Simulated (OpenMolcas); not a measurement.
# C2H3ClO (acetyl chloride): a chain of runs

Aim: the energy (HF/ANO-R0), then the excited states (CASSCF(4,5)/ANO-R2), then the vertical excitations (CASPT2(4,5)/ANO-R2) of C2H3ClO (acetyl chloride). 

The calculation is run with OpenMolcas 26.06.

**1. The molecule**

C2H3ClO: 7 atoms, total charge 0, spin state singlet. SMILES: `CC(=O)Cl`. The coordinates come from a PBE0-D4/def2-TZVP relaxation.

Bond lengths: C1–C2 1.491 Å, C2–O3 1.179 Å, C2–Cl4 1.794 Å, C1–H5 1.089 Å, C1–H6 1.091 Å, C1–H7 1.091 Å. Angles: C1–C2–O3 127.8°, C1–C2–Cl4 111.8°, O3–C2–Cl4 120.4°, C2–C1–H5 109.4°, C2–C1–H6 109.4°, C2–C1–H7 109.4°, H5–C1–H6 110.6°, H5–C1–H7 110.6°, H6–C1–H7 107.3°.

**2. A single-point energy at HF/ANO-R0 (sfX2C) (run 1)**

The input, step1.inp:

```
* C2H3ClO Hartree-Fock
&GATEWAY
Coord
7
angstrom
C        0.144710       0.666770       0.108700
C        0.017280      -0.815930       0.021550
O        0.681540      -1.630880       0.555040
Cl      -1.337090      -1.306820      -1.047030
H        0.973300       0.921250       0.767410
H       -0.788440       1.089970       0.484050
H        0.308710       1.075650      -0.889730
Basis
ANO-R0
Group
NoSym
&SEWARD
&SCF
PrOrbitals
1 1
```

On the command line:

```console
$ export MOLCAS_MEM=1860
$ pymolcas step1.inp > step1.log
```

The program printed:

```text
--- Start Module: gateway ---
[...]
--- Stop Module: gateway /rc=_RC_ALL_IS_WELL_ ---
--- Start Module: seward ---
[...]
      Basis functions           27
--- Stop Module: seward /rc=_RC_ALL_IS_WELL_ ---
[...]
--- Start Module: scf ---
[...]
       Convergence after  13 Iterations
[...]
::    Total SCF energy                               -612.8844413168
[...]
      Total spin, S                                     0.0000000000
[...]
      Total electronic charge=   40.000000
      Total            charge=   -0.000000
[...]
      Dipole Moment (debye):
      Origin of the operator (angstrom)=   -0.4285   -0.9035   -0.3309
                   X=  3.7967E-01               Y=  1.3194E+00               Z=  2.8755E-01           Total=  1.4027E+00
      Quadrupole Moment (debye*angstrom):
[...]
--- Stop Module: scf /rc=_RC_ALL_IS_WELL_ ---
[...]
```

It took 2.6 s on 1 thread of Arm Neoverse V1, shared host; peak memory 0.38 GiB.

**3. The vertical excitations at CASSCF(4,5)/ANO-R2 (sfX2C, RICD fitting, 3 states averaged) (run 2)**

The input, step2.input:

```
* C2H3ClO CASSCF

&GATEWAY
 Coord
 7
 angstrom
 C        0.144710       0.666770       0.108700
 C        0.017280      -0.815930       0.021550
 O        0.681540      -1.630880       0.555040
 Cl      -1.337090      -1.306820      -1.047030
 H        0.973300       0.921250       0.767410
 H       -0.788440       1.089970       0.484050
 H        0.308710       1.075650      -0.889730
 Basis
 ANO-R0
 Group
 NoSym

&SEWARD

&RASSCF
 FileOrb
 $CurrDir/step1.ScfOrb
 Spin
 1
 Nactel
 4 0 0
 Inactive
 18
 Ras2
 5
 CIRoot
 3 3 1
 OrbListing
 Nothing
>>> COPY $Project.RunFile RUNFIL1
>>> COPY $Project.RasOrb INPORB

&GATEWAY
 Coord
 7
 angstrom
 C        0.144710       0.666770       0.108700
 C        0.017280      -0.815930       0.021550
 O        0.681540      -1.630880       0.555040
 Cl      -1.337090      -1.306820      -1.047030
 H        0.973300       0.921250       0.767410
 H       -0.788440       1.089970       0.484050
 H        0.308710       1.075650      -0.889730
 Basis
 ANO-R2
 Group
 NoSym
 RICD

&SEWARD
>>> COPY $Project.RunFile RUNFIL2

&EXPBAS

&RASSCF
 FileOrb
 $Project.ExpOrb
 Spin
 1
 Nactel
 4 0 0
 Inactive
 18
 Ras2
 5
 CIRoot
 3 3 1
 OrbListing
 Nothing
```

On the command line:

```console
$ export MOLCAS_MEM=1860
$ pymolcas step2.input > step2.log
```

The program printed:

```text
--- Start Module: gateway ---
[...]
--- Stop Module: gateway /rc=_RC_ALL_IS_WELL_ ---
[...]
      Basis functions           27
[...]
      Number of active orbitals                  5
[...]
      Spin quantum number                      0.0
[...]
      Active orbitals                            5
[...]
      Number of CSFs                            50
[...]
      Number of root(s) required                 3
[...]
      Convergence after 33 iterations
[...]
      printout of CI-coefficients larger than  0.05 for root  1
      energy=    -612.943024
      conf/sym  11111     Coeff  Weight
             1  22000  -0.93604 0.87617
             2  2ud00  -0.26537 0.07042
             6  u20d0   0.05403 0.00292
             7  u200d  -0.09657 0.00933
             8  20200   0.16592 0.02753
            17  udu0d   0.05690 0.00324
[...]
      Natural orbitals and occupation numbers for root  1
      sym 1:   1.976597   1.906527   0.094556   0.000279   0.022040
      Natural orbitals and occupation numbers for root  2
      sym 1:   0.998670   1.997785   1.001218   0.000377   0.001950
      Natural orbitals and occupation numbers for root  3
      sym 1:   1.166962   1.810925   0.194317   0.002653   0.825143
      ************************************************************************************************************************
      *                                                    Final results                                                     *
[...]
::    RASSCF root number  1 Total energy:   -612.94302431
::    RASSCF root number  2 Total energy:   -612.75278908
::    RASSCF root number  3 Total energy:   -612.60556645
[...]
      Basis functions          180
[...]
--- Start Module: expbas ---
[...]
--- Stop Module: expbas /rc=_RC_ALL_IS_WELL_ ---
--- Start Module: rasscf ---
[...]
      Convergence after 17 iterations
[...]
      Natural orbitals and occupation numbers for root  1
      sym 1:   1.975373   1.936929   0.063377   0.023468   0.000853
      Natural orbitals and occupation numbers for root  2
      sym 1:   0.998770   1.998134   1.001223   0.001655   0.000219
      Natural orbitals and occupation numbers for root  3
      sym 1:   1.164423   1.819500   0.181022   0.005626   0.829429
      ************************************************************************************************************************
      *                                                    Final results                                                     *
[...]
::    RASSCF root number  1 Total energy:   -613.47644280
::    RASSCF root number  2 Total energy:   -613.26329020
::    RASSCF root number  3 Total energy:   -613.15333785
[...]
      Total electronic charge=   40.000000
      Total            charge=   -0.000000
[...]
      Dipole Moment (debye):
      Origin of the operator (angstrom)=   -0.4285   -0.9035   -0.3309
                   X=  3.1507E+00               Y=  2.3136E+00               Z=  2.4737E+00           Total=  4.6259E+00
      Quadrupole Moment (debye*angstrom):
[...]
--- Stop Module: rasscf /rc=_RC_ALL_IS_WELL_ ---
[...]
```

It took 55 s on 1 thread of Arm Neoverse V1, shared host; peak memory 0.38 GiB.

The roots found:

| excited state | energy (eV) |
| --- | --- |
| 1 | 5.800 |
| 2 | 8.792 |

**4. The vertical excitations at CASPT2(4,5)/ANO-R2 (sfX2C, RICD fitting, ipea shift 0.25 Eh, pt2 variant MS, 3 states averaged) (run 3)**

The input, step3.inp:

```
* C2H3ClO CASPT2

&GATEWAY
  COORD
  7
  angstrom
  C        0.144710       0.666770       0.108700
  C        0.017280      -0.815930       0.021550
  O        0.681540      -1.630880       0.555040
  Cl      -1.337090      -1.306820      -1.047030
  H        0.973300       0.921250       0.767410
  H       -0.788440       1.089970       0.484050
  H        0.308710       1.075650      -0.889730
  BASIS
  ANO-R2
  GROUP
  NoSym
  RICD

&SEWARD

&RASSCF
  FILEORB
  $CurrDir/step2.RasOrb
  SPIN
  1
  NACTEL
  4 0 0
  INACTIVE
  18
  RAS2
  5
  CIROOT
  3 3 1
  ORBLISTING
  Nothing

&CASPT2
  MULTISTATE
  all
  IMAGINARY
  0.2

&RASSI
  NROFJOBIPHS
  1 all
  IPHNAMES
  JOBMIX
  EJOB
```

On the command line:

```console
$ export MOLCAS_MEM=1860
$ pymolcas step3.inp > step3.log
```

The program printed:

```text
--- Start Module: gateway ---
[...]
--- Stop Module: gateway /rc=_RC_ALL_IS_WELL_ ---
[...]
      Basis functions          180
[...]
      Number of active orbitals                  5
[...]
      Spin quantum number                      0.0
[...]
      Active orbitals                            5
[...]
      Number of CSFs                            50
[...]
      Number of root(s) required                 3
[...]
      Convergence after  4 iterations
[...]
      printout of CI-coefficients larger than  0.05 for root  1
      energy=    -613.476443
      conf/sym  11111     Coeff  Weight
             1  22000  -0.94592 0.89476
             2  2ud00  -0.25385 0.06444
             6  u20d0   0.06914 0.00478
             7  u200d  -0.07572 0.00573
             8  20200   0.12822 0.01644
            22  02020   0.05236 0.00274
[...]
      Natural orbitals and occupation numbers for root  1
      sym 1:   1.975373   1.936929   0.063377   0.023468   0.000853
      Natural orbitals and occupation numbers for root  2
      sym 1:   0.998770   1.998134   1.001223   0.001655   0.000219
      Natural orbitals and occupation numbers for root  3
      sym 1:   1.164432   1.819492   0.181030   0.005626   0.829420
      ************************************************************************************************************************
      *                                                    Final results                                                     *
[...]
::    RASSCF root number  1 Total energy:   -613.47644292
::    RASSCF root number  2 Total energy:   -613.26329057
[...]
      Total electronic charge=   40.000000
      Total            charge=   -0.000000
[...]
      Dipole Moment (debye):
      Origin of the operator (angstrom)=   -0.4285   -0.9035   -0.3309
                   X=  3.1508E+00               Y=  2.3139E+00               Z=  2.4738E+00           Total=  4.6262E+00
      Quadrupole Moment (debye*angstrom):
[...]
--- Start Module: caspt2 ---
[...]
::    MS-CASPT2 Root  3     Total energy:   -613.88621783
[...]
--- Stop Module: caspt2 /rc=_RC_ALL_IS_WELL_ ---
[...]
--- Start Module: rassi ---
[...]
 ###    WARNING: EJOB used when HEFF is available, possible                  ###
 ###    extra interaction between states is ignored!                         ###
 ###############################################################################
[...]
::    RASSI State    1     Total energy:    -614.18468293346041
::    RASSI State    2     Total energy:    -613.99031008392285
::    RASSI State    3     Total energy:    -613.88621782502400
[...]
  SPIN-FREE ENERGIES:
  (Shifted by EMIN (a.u.) =       -614.1846829335)
 SF State       Relative EMIN(au)   Rel lowest level(eV)    D:o, cm**(-1)
     1             0.0000000000        0.0000000000              0.0000
     2             0.1943728495        5.2891546845          42659.9095
     3             0.2984651084        8.1216493466          65505.5196
[...]
--- Stop Module: rassi /rc=_RC_ALL_IS_WELL_ ---
[...]
```

Run time: 66 s. Hardware: 1 thread of Arm Neoverse V1, shared host; peak memory 0.55 GiB.

The roots found:

| excited state | energy (eV) | strength |
| --- | --- | --- |
| 1 | 5.289 | 0.0005 |
| 2 | 8.122 | 0.1283 |

**5. Results**

| quantity | value |
| --- | --- |
| run 1, HF/ANO-R0: total energy | -612.88444 Eh |
| run 1, HF/ANO-R0: dipole moment | 1.40 D |
| run 1, HF/ANO-R0: HOMO energy | -11.60 eV |
| run 1, HF/ANO-R0: LUMO energy | 4.68 eV |
| run 1, HF/ANO-R0: HOMO–LUMO gap | 16.28 eV |
| run 2, CASSCF(4,5)/ANO-R2: energy of the lowest of 3 roots | -613.47644 Eh |
| run 2, CASSCF(4,5)/ANO-R2: dipole moment (CASSCF density) | 2.64 D |
| run 2, CASSCF(4,5)/ANO-R2: lowest excitation energy within this active space | 5.80 eV |
| run 3, CASPT2(4,5)/ANO-R2: energy of the lowest of 3 roots | -614.18468 Eh |
| run 3, CASPT2(4,5)/ANO-R2: dipole moment (CASSCF density) | 2.64 D |
| run 3, CASPT2(4,5)/ANO-R2: lowest excitation energy within this active space | 5.29 eV |

Mulliken charges (run 1, HF/ANO-R0) run from -0.91 on C1 to +0.31 on H6; they depend strongly on the basis. The orbitals (run 2, CASSCF(4,5)/ANO-R2) are averaged over several states, so each root lies above its own optimum (it can stand above Hartree-Fock), and forces and dipoles share that bias. The brightest of the 2 transitions from the ground state lies at 8.12 eV (153 nm, f = 0.128); the lowest, at 5.29 eV, has f = 0.000.
